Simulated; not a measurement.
## Molecular dynamics, step by step

C3H5Cl (SMILES C#C.CCl), closed shell, HF/def2-SVP. Settings (timestep in fs, temperature in K, friction in 1/fs; T counts 27 degrees of freedom, while the starting velocities carry no drift of the centre of mass, so T starts below the set value):

```yaml
hamiltonian: {xc: hf}
md: {n_steps: 60, timestep: 0.75, temperature: 500, ensemble: nvt_langevin, seed: 526, friction: 0.01, initial_velocities: maxwell_boltzmann}
```

Start (the SMILES describes the start alone):

C1  (0.017, -0.456, -1.811)
C2  (-0.013, 0.502, -2.529)
H3  (0.044, -1.301, -1.159)
H4  (-0.040, 1.349, -3.174)
C5  (-0.007, 0.130, 1.746)
Cl6  (0.056, -1.640, 1.606)
H7  (-0.014, 0.555, 0.745)
H8  (0.871, 0.461, 2.295)
H9  (-0.914, 0.399, 2.281)
(Å)

```tsv
step	time (fs)	potential energy less the start (meV)	kinetic energy (meV)	T (K)
0	0.00	0.0	517.0	444
4	3.00	230.3	332.3	286
8	6.00	382.5	226.0	194
12	9.00	297.9	317.0	272
16	12.00	243.8	339.2	292
20	15.00	252.0	408.7	351
24	18.00	302.8	384.0	330
28	21.00	361.3	347.9	299
32	24.00	330.4	415.9	358
36	27.00	411.0	427.9	368
40	30.00	407.6	403.0	346
44	33.00	287.5	567.2	488
48	36.00	320.6	498.3	428
52	39.00	506.1	278.8	240
56	42.00	370.5	470.7	405
60	45.00	256.2	626.4	538
```

Step 4, positions (Å) and forces (eV/Å):

```tsv
atom	x	y	z	Fx	Fy	Fz
C1	0.020	-0.455	-1.813	-0.100	-3.090	2.390
C2	-0.035	0.487	-2.513	-0.028	2.421	-1.769
H3	0.017	-1.320	-1.111	0.105	1.347	-1.195
H4	-0.072	1.363	-3.153	0.024	-0.688	0.446
C5	-0.024	0.147	1.758	1.340	-1.486	-0.190
Cl6	0.067	-1.637	1.596	-0.351	-0.623	0.399
H7	0.011	0.423	0.740	-0.489	1.219	-0.842
H8	0.913	0.390	2.214	0.250	0.621	0.495
H9	-0.870	0.440	2.328	-0.751	0.279	0.266
```

Step 16, positions (Å) and forces (eV/Å):

```
atom       x       y       z      Fx      Fy      Fz
  C1   0.026  -0.487  -1.789  -0.706  -0.941   1.157
  C2  -0.083   0.470  -2.501   0.175   0.257   0.225
  H3  -0.038  -1.312  -1.023   0.430   1.432  -1.691
  H4  -0.166   1.394  -3.060   0.104  -0.737   0.135
  C5  -0.028   0.141   1.765   0.704   0.001  -0.921
 Cl6   0.087  -1.638   1.577  -0.467   0.157   0.474
  H7  -0.171   0.543   0.776   0.046   0.157  -0.246
  H8   0.913   0.459   2.155   0.681   0.250   0.165
  H9  -0.788   0.536   2.396  -0.967  -0.577   0.701
```

Step 44, positions (Å) and forces (eV/Å):

```json
{"atom": "C1", "x": "-0.074", "y": "-0.455", "z": "-1.700", "Fx": "0.473", "Fy": "0.909", "Fz": "-1.322"}
{"atom": "C2", "x": "-0.143", "y": "0.433", "z": "-2.499", "Fx": "-0.134", "Fy": "-1.070", "Fz": "0.436"}
{"atom": "H3", "x": "0.184", "y": "-1.290", "z": "-1.117", "Fx": "-0.223", "Fy": "-0.464", "Fz": "0.794"}
{"atom": "H4", "x": "-0.213", "y": "1.081", "z": "-3.329", "Fx": "-0.126", "Fy": "0.643", "Fz": "-0.113"}
{"atom": "C5", "x": "0.022", "y": "0.184", "z": "1.754", "Fx": "0.977", "Fy": "-1.205", "Fz": "2.116"}
{"atom": "Cl6", "x": "0.152", "y": "-1.624", "z": "1.564", "Fx": "-0.208", "Fy": "0.200", "Fz": "0.595"}
{"atom": "H7", "x": "-0.285", "y": "0.462", "z": "0.811", "Fx": "-0.613", "Fy": "1.286", "Fz": "-1.953"}
{"atom": "H8", "x": "1.050", "y": "0.507", "z": "1.988", "Fx": "-0.804", "Fy": "0.169", "Fz": "-0.077"}
{"atom": "H9", "x": "-0.718", "y": "0.472", "z": "2.528", "Fx": "0.659", "Fy": "-0.469", "Fz": "-0.476"}
```

Last step (60):

```csv
atom,x (Å),y (Å),z (Å)
C1,-0.0592,-0.4480,-1.7004
C2,-0.2220,0.4251,-2.5182
H3,-0.1792,-1.2303,-0.9970
H4,-0.2879,1.3300,-3.1131
C5,0.0858,0.1879,1.7183
Cl6,0.1929,-1.6099,1.5629
H7,-0.2487,0.6070,0.7716
H8,1.0714,0.5494,1.9011
H9,-0.6658,0.4711,2.5494
```

The run took about 23 s on 4 CPU threads of an Arm Neoverse V1 (shared host).
